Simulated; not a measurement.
Debugging a ladder of methods at one geometry of C₂H₃Cl₂, SMILES [CH2]C(Cl)Cl (Python API).

`methods_c2h3cl2.py`
```python
"""C2H3Cl2 at several levels of theory."""

import dft as az

BASIS_SET = "cc-pVDZ"


def main() -> None:
    geometry_ang = [
        ("C", (0.9487, -0.0873, 0.3169)),
        ("C", (-0.5476, 0.1029, 0.1309)),
        ("Cl", (-1.0864, -0.6821, -1.3746)),
        ("Cl", (-0.9278, 1.8399, 0.0599)),
        ("H", (1.5086, 0.3411, -0.5416)),
        ("H", (1.1909, -1.1663, 0.4185)),
        ("H", (-1.0863, -0.3483, 0.99)),
    ]
    c2h3cl2 = az.Crystal.molecule()
    for symbol, xyz in geometry_ang:
        c2h3cl2 = c2h3cl2.atom(symbol, xyz)

    setup = (
        c2h3cl2.calculation()
        .basis(gaussian=BASIS_SET)
        .spin("collinear", total=1)
    )

    methods = ["mp2", "ccsd", "ccsd_t"]
    batch = az.Session.batch([setup.correlation(m).input() for m in methods])
    reports = sorted(batch.execute().molecular_reports, key=lambda each: each["member"])
    print(f"Hartree-Fock reference {reports[0]['reference_energy_ev'] / 27.211386246:.6f} Ha")
    best = reports[-1]["free_energy_ev"] - reports[-1]["reference_energy_ev"]
    for method, each in zip(methods, reports):
        gained = each["free_energy_ev"] - each["reference_energy_ev"]
        print(f"{method:8s} total {each['free_energy_ev'] / 27.211386246:.6f} Ha  correlation {gained:9.4f} eV  ({100 * gained / best:.1f} % of the last)")


if __name__ == "__main__":
    main()
```

```console
$ python methods_c2h3cl2.py
Traceback (most recent call last):
  File "methods_c2h3cl2.py", line 39, in <module>
    main()
    ~~~~^^
  File "methods_c2h3cl2.py", line 30, in main
    reports = sorted(batch.execute().molecular_reports, key=lambda each: each["member"])
                     ^^^^^^^^^^^^^
AttributeError: 'dft.Session' object has no attribute 'execute'
```

Find the fault and give the corrected script.

The fault: a session has to be planned before it's executed. The change:

```diff
--- before
+++ after
@@ -29,3 +29,3 @@
     batch = az.Session.batch([setup.correlation(m).input() for m in methods])
-    reports = sorted(batch.execute().molecular_reports, key=lambda each: each["member"])
+    reports = sorted(batch.plan().execute().molecular_reports, key=lambda each: each["member"])
     print(f"Hartree-Fock reference {reports[0]['reference_energy_ev'] / 27.211386246:.6f} Ha")
```

The mended script runs so:

```console
$ python methods_c2h3cl2.py
Hartree-Fock reference -996.430763 Ha
mp2      total -996.957874 Ha  correlation  -14.3434 eV  (89.5 % of the last)
ccsd     total -997.004188 Ha  correlation  -15.6037 eV  (97.3 % of the last)
ccsd_t   total -997.020019 Ha  correlation  -16.0345 eV  (100.0 % of the last)
```

Notes:
- Total energies depend on the basis set; only differences at equal settings carry meaning.
- The geometry is a force-field or estimated start, not a minimum of this method, and the basis set is short of its limit. A lower total doesn't mark the better method: functionals have no common bound, and MP2 and coupled cluster aren't variational.
- The run takes the species as open-shell (spin multiplicity 2), which needn't be its ground state.
- Inner cores stay frozen, so this is valence correlation.
- For Al to Cl the sets with a tight d function, cc-pV(X+d)Z, are usual.

Of two timed runs behind this (inputs of 7 atoms; 1 unconverged or failed), the shorter lasted 0.3 s of wall time and the longer 13 s, on one thread of Intel Xeon 6975P-C (Granite Rapids). The hosts were shared, so the times are rough. The program was a development build.
